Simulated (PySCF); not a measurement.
# C2H2 (acetylene) at 5 levels

We compute a comparison of 5 runs (HF/3-21G, B3LYP/6-31G*, PBE0/def2-SVP, CCSD(T)/def2-SVP) of C2H2 (acetylene). 

The results are computed with PySCF 2.14.0.

## 1. The structure to begin with

C2H2 has 4 atoms, charge 0, and is taken as a singlet. As SMILES, `C#C`. Geometry: relaxed at PBE0-D4/def2-TZVP.

Bond lengths: C1–C2 1.197 Å, C1–H3 1.065 Å, C2–H4 1.065 Å. Angles: C1–C2–H4 180.0°, C2–C1–H3 180.0°.

## 2. Energy and gradient at HF/3-21G (run 1)

job.py

```python
from pyscf import gto

molecule = gto.Mole()
molecule.atom = '''
C    0.155500  -0.542100   0.200400
C   -0.155500   0.542100  -0.200400
H    0.432200  -1.506500   0.556900
H   -0.432200   1.506500  -0.556900
'''
molecule.charge = 0
molecule.max_memory = 1860
molecule.basis = '3-21g'
molecule.verbose = 4
molecule.build()

calc0 = molecule.RHF()
calc0.conv_tol = 1e-10
calc0.kernel()
if not calc0.converged:
    calc0 = calc0.newton().run(calc0.mo_coeff, calc0.mo_occ)

etot = calc0.e_tot
print('E = %.10f Eh' % etot)
grad = calc0.nuc_grad_method().kernel()
dip = calc0.dip_moment()
pop, q = calc0.mulliken_pop()
```

The run is started by

```
$ OMP_NUM_THREADS=1 python job.py
```

The log of the run:

```text
PySCF version 2.14.0

[INPUT] num. atoms = 4
[INPUT] num. electrons = 14
[INPUT] charge = 0
[INPUT] spin (= nelec alpha-beta = 2S) = 0
[INPUT] symmetry False subgroup None
[INPUT] Mole.unit = angstrom
[INPUT] Symbol           X                Y                Z      unit          X                Y                Z       unit  Magmom
[INPUT]  1 C      0.155500000000  -0.542100000000   0.200400000000 AA    0.293852412370  -1.024420532127   0.378701115363 Bohr   0.0
[INPUT]  2 C     -0.155500000000   0.542100000000  -0.200400000000 AA   -0.293852412370   1.024420532127  -0.378701115363 Bohr   0.0
[INPUT]  3 H      0.432200000000  -1.506500000000   0.556900000000 AA    0.816739631037  -2.846872406657   1.052388478770 Bohr   0.0
[INPUT]  4 H     -0.432200000000   1.506500000000  -0.556900000000 AA   -0.816739631037   2.846872406657  -1.052388478770 Bohr   0.0

nuclear repulsion = 24.845404823088
number of shells = 14
number of NR pGTOs = 36
number of NR cGTOs = 22
basis = 3-21g
ecp = {}

******** <class 'pyscf.scf.hf.RHF'> ********
method = RHF
initial guess = minao
damping factor = 0
level_shift factor = 0
DIIS = <class 'pyscf.scf.diis.CDIIS'>
diis_start_cycle = 1
diis_space = 8
diis_damp = 0
SCF conv_tol = 1e-10
SCF conv_tol_grad = None
SCF max_cycles = 50
direct_scf = True
direct_scf_tol = 1e-13
Set gradient conv threshold to 1e-05
Initial guess from minao.
init E= -76.5467152149217
  HOMO = -0.303715426287632  LUMO = 0.122293696551392  gap/eV = 11.59230
cycle= 1 E= -76.3764358531594  delta_E= 0.17  |g|= 0.215  |ddm|= 2.26
  HOMO = -0.414243303492993  LUMO = 0.215984508684652  gap/eV = 17.14937
cycle= 2 E= -76.3943135548352  delta_E= -0.0179  |g|= 0.0509  |ddm|= 0.661
  HOMO = -0.40855436192595  LUMO = 0.224473155938328  gap/eV = 17.22556
cycle= 3 E= -76.3954392870145  delta_E= -0.00113  |g|= 0.00513  |ddm|= 0.174
  HOMO = -0.410460878495874  LUMO = 0.22258893266608  gap/eV = 17.22616
cycle= 4 E= -76.3954510255915  delta_E= -1.17e-05  |g|= 0.00119  |ddm|= 0.00942
  HOMO = -0.409781029520107  LUMO = 0.223039445495614  gap/eV = 17.21992
cycle= 5 E= -76.3954515544118  delta_E= -5.29e-07  |g|= 0.000175  |ddm|= 0.00145
  HOMO = -0.409774781814473  LUMO = 0.22303240143524  gap/eV = 17.21956
cycle= 6 E= -76.3954515697715  delta_E= -1.54e-08  |g|= 2.1e-05  |ddm|= 0.000304
  HOMO = -0.409768802969013  LUMO = 0.223036226763327  gap/eV = 17.21950
cycle= 7 E= -76.3954515699981  delta_E= -2.27e-10  |g|= 1.18e-06  |ddm|= 4.13e-05
  HOMO = -0.409768433885478  LUMO = 0.22303662625998  gap/eV = 17.21950
cycle= 8 E= -76.3954515699988  delta_E= -6.54e-13  |g|= 6.21e-08  |ddm|= 5.65e-06
  HOMO = -0.409768421215145  LUMO = 0.223036631661211  gap/eV = 17.21950
Extra cycle  E= -76.3954515699986  delta_E= 1.71e-13  |g|= 1.41e-08  |ddm|= 9.86e-08
converged SCF energy = -76.3954515699986
E = -76.3954515700 Eh

******** <class 'pyscf.grad.rhf.Gradients'> for <class 'pyscf.scf.hf.RHF'> ********
unit = Eh/Bohr
--------------- RHF gradients ---------------
         x                y                z
0 C     0.0028725363    -0.0100380990     0.0037122192
1 C    -0.0028725363     0.0100380990    -0.0037122192
2 H     0.0029517366    -0.0102801226     0.0037996955
3 H    -0.0029517366     0.0102801226    -0.0037996955
----------------------------------------------
Dipole moment(X, Y, Z, Debye):  0.00000, -0.00000,  0.00000
 ** Mulliken pop  **
pop of  0 C 1s            1.98690
pop of  0 C 2s            0.42221
pop of  0 C 3s            0.72696
pop of  0 C 2px           0.45896
pop of  0 C 2py           0.63022
pop of  0 C 2pz           0.46910
pop of  0 C 3px           0.55453
pop of  0 C 3py           0.53363
pop of  0 C 3pz           0.55329
pop of  1 C 1s            1.98690
pop of  1 C 2s            0.42221
pop of  1 C 3s            0.72696
pop of  1 C 2px           0.45896
pop of  1 C 2py           0.63022
pop of  1 C 2pz           0.46910
pop of  1 C 3px           0.55453
pop of  1 C 3py           0.53363
pop of  1 C 3pz           0.55329
pop of  2 H 1s            0.45145
pop of  2 H 2s            0.21276
pop of  3 H 1s            0.45145
pop of  3 H 2s            0.21276
 ** Mulliken atomic charges  **
charge of    0C =     -0.33579
charge of    1C =     -0.33579
charge of    2H =      0.33579
charge of    3H =      0.33579
```

Run time: 1.7 s. Hardware: 1 thread of Intel Xeon at 2.50GHz (Skylake/Cascade Lake), shared host; peak memory 0.12 GiB.

## 3. Energy and forces at B3LYP/6-31G(d) (spherical functions) (run 2)

run.py

```python
from pyscf import gto, dft

system = gto.M(
    atom='C 0.155500 -0.542100 0.200400; C -0.155500 0.542100 -0.200400; H 0.432200 -1.506500 0.556900; H -0.432200 1.506500 -0.556900',
    max_memory=1860,
    basis='6-31g*',
    verbose=4,
)

ks = dft.RKS(system)
ks.xc = 'b3lyp'
ks.conv_tol = 1e-10
ks.grids.level = 5
ks.kernel()
if not ks.converged:
    ks = ks.newton().run(ks.mo_coeff, ks.mo_occ)

e_final = ks.e_tot
print('E(%s) = %.9f' % ('B3LYP', e_final))
grad = ks.nuc_grad_method().kernel()
ks.analyze()
```

The run is started by

```
$ OMP_NUM_THREADS=1 python run.py
```

The log of the run:

```text
PySCF version 2.14.0

[INPUT] num. atoms = 4
[INPUT] num. electrons = 14
[INPUT] charge = 0
[INPUT] spin (= nelec alpha-beta = 2S) = 0
[INPUT] symmetry False subgroup None
[INPUT] Mole.unit = angstrom
[INPUT] Symbol           X                Y                Z      unit          X                Y                Z       unit  Magmom
[INPUT]  1 C      0.155500000000  -0.542100000000   0.200400000000 AA    0.293852412370  -1.024420532127   0.378701115363 Bohr   0.0
[INPUT]  2 C     -0.155500000000   0.542100000000  -0.200400000000 AA   -0.293852412370   1.024420532127  -0.378701115363 Bohr   0.0
[INPUT]  3 H      0.432200000000  -1.506500000000   0.556900000000 AA    0.816739631037  -2.846872406657   1.052388478770 Bohr   0.0
[INPUT]  4 H     -0.432200000000   1.506500000000  -0.556900000000 AA   -0.816739631037   2.846872406657  -1.052388478770 Bohr   0.0

nuclear repulsion = 24.845404823088
number of shells = 16
number of NR pGTOs = 62
number of NR cGTOs = 32
basis = 6-31g*
ecp = {}

[... 62 lines left out ...]
Nuclear Repulsion Energy =              24.845404823088042
[... 3 lines left out ...]
DFT Exchange-Correlation Energy =      -11.523684782145668
[... 5 lines left out ...]
MO #4   energy= -0.565048420244353 occ= 2
[... 3 lines left out ...]
MO #8   energy= 0.0548452453783571 occ= 0
[... 3 lines left out ...]
MO #12  energy= 0.431038281313225  occ= 0
[... 3 lines left out ...]
MO #16  energy= 0.656339098990274  occ= 0
[... 3 lines left out ...]
MO #20  energy= 1.03341147124202   occ= 0
[... 3 lines left out ...]
MO #24  energy= 1.51142681912871   occ= 0
[... 3 lines left out ...]
MO #28  energy= 1.94800881845021   occ= 0
[... 3 lines left out ...]
MO #32  energy= 3.22812256168239   occ= 0
 ** Mulliken pop on meta-lowdin orthogonal AOs  **
 ** Mulliken pop  **
pop of  0 C 1s            1.99989
pop of  0 C 2s            0.98795
pop of  0 C 3s            0.00729
pop of  0 C 2px           1.00945
pop of  0 C 2py           1.12422
pop of  0 C 2pz           1.01625
pop of  0 C 3px           0.00085
pop of  0 C 3py           0.00937
pop of  0 C 3pz           0.00135
pop of  0 C 3dxy          0.00110
pop of  0 C 3dyz          0.00142
pop of  0 C 3dz^2         0.00062
pop of  0 C 3dxz          0.00019
pop of  0 C 3dx2-y2       0.00177
pop of  1 C 1s            1.99989
pop of  1 C 2s            0.98795
pop of  1 C 3s            0.00729
pop of  1 C 2px           1.00945
pop of  1 C 2py           1.12422
pop of  1 C 2pz           1.01625
pop of  1 C 3px           0.00085
pop of  1 C 3py           0.00937
pop of  1 C 3pz           0.00135
pop of  1 C 3dxy          0.00110
pop of  1 C 3dyz          0.00142
pop of  1 C 3dz^2         0.00062
pop of  1 C 3dxz          0.00019
pop of  1 C 3dx2-y2       0.00177
pop of  2 H 1s            0.82698
pop of  2 H 2s            0.01129
pop of  3 H 1s            0.82698
pop of  3 H 2s            0.01129
 ** Mulliken atomic charges  **
charge of    0C =     -0.16174
charge of    1C =     -0.16174
charge of    2H =      0.16174
charge of    3H =      0.16174
Dipole moment(X, Y, Z, Debye): -0.00000,  0.00000, -0.00000
```

It took 8.1 s on 1 thread of Intel Xeon at 2.50GHz (Skylake/Cascade Lake), shared host; peak memory 0.38 GiB.

Run 3 isn't shown in full; the table further down has it.

## 4. Energy and gradient at PBE0/def2-SVP (run 4)

input.py

```python
import pyscf.grad
from pyscf import gto, dft

mol = gto.M(
    atom='''
C        0.155500      -0.542100       0.200400
C       -0.155500       0.542100      -0.200400
H        0.432200      -1.506500       0.556900
H       -0.432200       1.506500      -0.556900
''',
    charge=0,
    verbose=4,
    basis='def2-svp',
    max_memory=1860,
)

myscf = dft.RKS(mol, xc='pbe0')
myscf.grids.level = 5
myscf.conv_tol = 1e-10
myscf.kernel()
if not myscf.converged:
    myscf = myscf.newton().run(myscf.mo_coeff, myscf.mo_occ)

energy = myscf.e_tot
print('Final energy', energy)
grad = myscf.Gradients().kernel()
myscf.analyze()
```

The run is started by

```
$ OMP_NUM_THREADS=1 python input.py
```

The log of the run:

```text
PySCF version 2.14.0

[INPUT] num. atoms = 4
[INPUT] num. electrons = 14
[INPUT] charge = 0
[INPUT] spin (= nelec alpha-beta = 2S) = 0
[INPUT] symmetry False subgroup None
[INPUT] Mole.unit = angstrom
[INPUT] Symbol           X                Y                Z      unit          X                Y                Z       unit  Magmom
[INPUT]  1 C      0.155500000000  -0.542100000000   0.200400000000 AA    0.293852412370  -1.024420532127   0.378701115363 Bohr   0.0
[INPUT]  2 C     -0.155500000000   0.542100000000  -0.200400000000 AA   -0.293852412370   1.024420532127  -0.378701115363 Bohr   0.0
[INPUT]  3 H      0.432200000000  -1.506500000000   0.556900000000 AA    0.816739631037  -2.846872406657   1.052388478770 Bohr   0.0
[INPUT]  4 H     -0.432200000000   1.506500000000  -0.556900000000 AA   -0.816739631037   2.846872406657  -1.052388478770 Bohr   0.0

nuclear repulsion = 24.845404823088
number of shells = 18
number of NR pGTOs = 62
number of NR cGTOs = 38
basis = def2-svp
ecp = {}

[... 47 lines left out ...]
Final energy -77.16808092680635
[... 15 lines left out ...]
Two-electron Energy =                   49.934544478724249
[... 5 lines left out ...]
MO #2   energy= -10.2401604959294  occ= 2
[... 3 lines left out ...]
MO #6   energy= -0.306387083459414 occ= 2
[... 3 lines left out ...]
MO #10  energy= 0.096420804201697  occ= 0
[... 3 lines left out ...]
MO #14  energy= 0.490332848372305  occ= 0
[... 3 lines left out ...]
MO #18  energy= 0.628160289570183  occ= 0
[... 3 lines left out ...]
MO #22  energy= 1.19839089808178   occ= 0
[... 3 lines left out ...]
MO #26  energy= 1.54122490218702   occ= 0
[... 3 lines left out ...]
MO #30  energy= 1.94567574417404   occ= 0
[... 3 lines left out ...]
MO #34  energy= 2.36257907173313   occ= 0
[... 3 lines left out ...]
MO #38  energy= 4.03637529282619   occ= 0
[... 6 lines left out ...]
pop of  0 C 2py           1.12297
pop of  0 C 2pz           1.01587
pop of  0 C 3px           0.00079
pop of  0 C 3py           0.00957
pop of  0 C 3pz           0.00131
pop of  0 C 3dxy          0.00106
pop of  0 C 3dyz          0.00128
pop of  0 C 3dz^2         0.00058
pop of  0 C 3dxz          0.00019
pop of  0 C 3dx2-y2       0.00150
pop of  1 C 1s            1.99988
pop of  1 C 2s            0.98997
pop of  1 C 3s            0.00591
pop of  1 C 2px           1.00912
pop of  1 C 2py           1.12297
pop of  1 C 2pz           1.01587
pop of  1 C 3px           0.00079
pop of  1 C 3py           0.00957
pop of  1 C 3pz           0.00131
pop of  1 C 3dxy          0.00106
pop of  1 C 3dyz          0.00128
pop of  1 C 3dz^2         0.00058
pop of  1 C 3dxz          0.00019
pop of  1 C 3dx2-y2       0.00150
pop of  2 H 1s            0.82615
pop of  2 H 2s            0.01164
pop of  2 H 2px           0.00032
pop of  2 H 2py           0.00150
pop of  2 H 2pz           0.00039
pop of  3 H 1s            0.82615
pop of  3 H 2s            0.01164
pop of  3 H 2px           0.00032
pop of  3 H 2py           0.00150
pop of  3 H 2pz           0.00039
 ** Mulliken atomic charges  **
charge of    0C =     -0.16001
charge of    1C =     -0.16001
charge of    2H =      0.16001
charge of    3H =      0.16001
Dipole moment(X, Y, Z, Debye):  0.00000, -0.00000,  0.00000
```

Wall time 8.7 s (1 thread of Intel Xeon at 2.50GHz (Skylake/Cascade Lake), shared host); peak memory 0.42 GiB.

## 5. A single-point energy at CCSD(T)/def2-SVP (run 5)

input.py

```python
from pyscf import gto, cc

mol = gto.M(
    atom='''
C      0.155500    -0.542100     0.200400
C     -0.155500     0.542100    -0.200400
H      0.432200    -1.506500     0.556900
H     -0.432200     1.506500    -0.556900
''',
    verbose=3,
    basis='def2-svp',
    spin=0,
    max_memory=1860,
)

mf = mol.RHF()
mf.conv_tol = 1e-10
mf.kernel()
if not mf.converged:
    mf = mf.newton().run(mf.mo_coeff, mf.mo_occ)

mycc = cc.CCSD(mf, frozen=2)
mycc.kernel()
e_t = mycc.ccsd_t()
e_final = mycc.e_tot + e_t
print(f'total energy: {e_final:.8f} hartree')
mf.analyze()
```

The run is started by

```
$ OMP_NUM_THREADS=1 python input.py
```

The log of the run:

```text
converged SCF energy = -76.7624487666157
E(CCSD) = -77.0345610012879  E_corr = -0.272112234672143
CCSD(T) correction = -0.0109932601309409
total energy: -77.04555426 hartree
**** MO energy ****
MO #1   energy= -11.2464267034299  occ= 2
MO #2   energy= -11.2425942706441  occ= 2
MO #3   energy= -1.0177260968828   occ= 2
MO #4   energy= -0.756978214934407 occ= 2
MO #5   energy= -0.678293167864359 occ= 2
MO #6   energy= -0.411896536307104 occ= 2
MO #7   energy= -0.411896536290203 occ= 2
MO #8   energy= 0.198416132768259  occ= 0
MO #9   energy= 0.198416134368281  occ= 0
MO #10  energy= 0.200069083240196  occ= 0
MO #11  energy= 0.226677784187676  occ= 0
MO #12  energy= 0.421969783720558  occ= 0
MO #13  energy= 0.436899526734569  occ= 0
MO #14  energy= 0.672948699235972  occ= 0
MO #15  energy= 0.672948699504809  occ= 0
MO #16  energy= 0.824282837631812  occ= 0
MO #17  energy= 0.837342427114721  occ= 0
MO #18  energy= 0.837342434374032  occ= 0
MO #19  energy= 0.849287010046636  occ= 0
MO #20  energy= 1.11709346356484   occ= 0
MO #21  energy= 1.20322703980161   occ= 0
MO #22  energy= 1.44409122759799   occ= 0
MO #23  energy= 1.44409128972186   occ= 0
MO #24  energy= 1.53987025498252   occ= 0
MO #25  energy= 1.80084512775564   occ= 0
MO #26  energy= 1.8008451280783    occ= 0
MO #27  energy= 1.80367427298265   occ= 0
MO #28  energy= 1.80367427298266   occ= 0
MO #29  energy= 2.24371883671501   occ= 0
MO #30  energy= 2.24371883671501   occ= 0
MO #31  energy= 2.26739865442577   occ= 0
MO #32  energy= 2.29865191093716   occ= 0
MO #33  energy= 2.29865191394816   occ= 0
MO #34  energy= 2.68350986716723   occ= 0
MO #35  energy= 3.21567004564392   occ= 0
MO #36  energy= 3.21567005711299   occ= 0
MO #37  energy= 3.49166969096974   occ= 0
MO #38  energy= 4.41912247233627   occ= 0
 ** Mulliken atomic charges  **
charge of    0C =     -0.15450
charge of    1C =     -0.15450
charge of    2H =      0.15450
charge of    3H =      0.15450
Dipole moment(X, Y, Z, Debye): -0.00000,  0.00000, -0.00000
```

Wall time 2.5 s (1 thread of Intel Xeon at 2.50GHz (Skylake/Cascade Lake), shared host); peak memory 0.13 GiB.

## 6. The series

| run | level | integration grid | Cartesian functions | energy (Eh) | dipole moment (D) of the reference | HOMO energy (eV) | LUMO energy (eV) | wall time |
| --- | --- | --- | --- | --- | --- | --- | --- | --- |
| 1 | HF/3-21G | – | no | -76.395452 | 0.00 | -11.15 | 6.07 | 1.7 s |
| 2 | B3LYP/6-31G* (spherical functions) | 5 | no | -77.323662 | 0.00 | -7.70 | 1.49 | 8.1 s |
| 3 | B3LYP/6-31G* (Cartesian functions) | 5 | yes | -77.325511 | 0.00 | -7.70 | 1.49 | 8.1 s |
| 4 | PBE0/def2-SVP | 5 | no | -77.168081 | 0.00 | -8.34 | 1.27 | 8.7 s |
| 5 | CCSD(T)/def2-SVP | – | no | -77.045554 | 0.00 | -11.21 | 5.40 | 2.5 s |

## 7. Results

| quantity | value |
| --- | --- |
| run 5: total energy | -77.04555 Eh |
| run 5: dipole moment (Hartree–Fock density) | 0.00 D |
| run 5: HOMO energy (Hartree–Fock orbitals) | -11.21 eV |
| run 5: LUMO energy (Hartree–Fock orbitals) | 5.40 eV |
| run 5: HOMO–LUMO gap (Hartree–Fock orbitals) | 16.61 eV |
| run 5: correlation energy (2 core orbitals frozen) | -283.1 mEh |
| run 5: (T) correction | -10.99 mEh |
| run 5: T1 diagnostic | 0.013 |

**Reading.** Over runs 1, 2, 3, 4 the HOMO–LUMO gap runs from 9.19 eV (B3LYP/6-31G*) to 17.22 eV (HF/3-21G). The two ends differ in method and basis. Totals of different functionals can't be ranked against each other. All runs together took 29 s, the longest 8.7 s.
